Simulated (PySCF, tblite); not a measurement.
Isomers of C3H4Cl (doublet state). All values are computed: GFN2-xTB (tblite) harmonic vibrations without scaling, gas phase. Errors from tens to a few hundred cm⁻¹ against measured bands are possible. One conformer each. Open shells enter through the occupations alone, without spin polarisation, and single modes of such species can be off by tens of per cent.

Electronic energies: B3LYP/pcH-1 single points on the GFN2-xTB geometries (PySCF, gas phase).

```
   SMILES  electronic energy, lowest = 0 (kJ/mol)
Cl[C]1CC1                                   120.1
 C=[C]CCl                                    98.5
C=C[CH]Cl                                     0.0
```

Question: How do GFN2-xTB zero-point energies change the relative energies?

Answer: 
| SMILES | ZPE (kJ/mol) | of it from modes above 1550 cm⁻¹ | electronic (kJ/mol) | with ZPE, lowest = 0 (kJ/mol) | lowest mode (cm⁻¹) | rings |
| --- | --- | --- | --- | --- | --- | --- |
| C=C[CH]Cl | 147.4 | 74.4 | 0.0 | 0.0 | 189 | 0 |
| C=[C]CCl | 142.5 | 83.0 | 98.5 | 93.6 | 98 | 0 |
| Cl[C]1CC1 | 152.5 | 73.0 | 120.1 | 125.2 | 257 | 1 |

The zero-point energies span 10.0 kJ/mol, from `C=[C]CCl` to `Cl[C]1CC1`. The order is unchanged.

Question: And how do the electronic energies of GFN2-xTB itself compare?

Answer: `C=C[CH]Cl` 0.0; `C=[C]CCl` 97.6; `Cl[C]1CC1` 67.9 kJ/mol, lowest = 0. Against the energies above, taken from the same isomer `C=C[CH]Cl`, the largest difference is 52.2 kJ/mol.

Question: What do entropy and thermal enthalpy add at 298.15 K and 1 bar (rigid rotor, harmonic oscillator, one conformer each)?

Answer: 
```json
{"SMILES": "C=C[CH]Cl", "point group": "Cs", "symmetry number": "1", "S (J/(mol K))": "298.2", "H − H(0) (kJ/mol)": "15.14", "ZPE + H − H(0) − TS (kJ/mol)": "73.7"}
{"SMILES": "C=[C]CCl", "point group": "Cs", "symmetry number": "1", "S (J/(mol K))": "313.6", "H − H(0) (kJ/mol)": "16.72", "ZPE + H − H(0) − TS (kJ/mol)": "65.7"}
{"SMILES": "Cl[C]1CC1", "point group": "Cs", "symmetry number": "1", "S (J/(mol K))": "289.6", "H − H(0) (kJ/mol)": "13.57", "ZPE + H − H(0) − TS (kJ/mol)": "79.7"}
```

S holds R ln(2S + 1) for the spin.

Wall-clock times with 8 atoms in the input: PySCF (3 runs), 13 to 14 s each. They ran on one thread of Arm Neoverse V2. The hosts were shared with other jobs, which can slow a run.
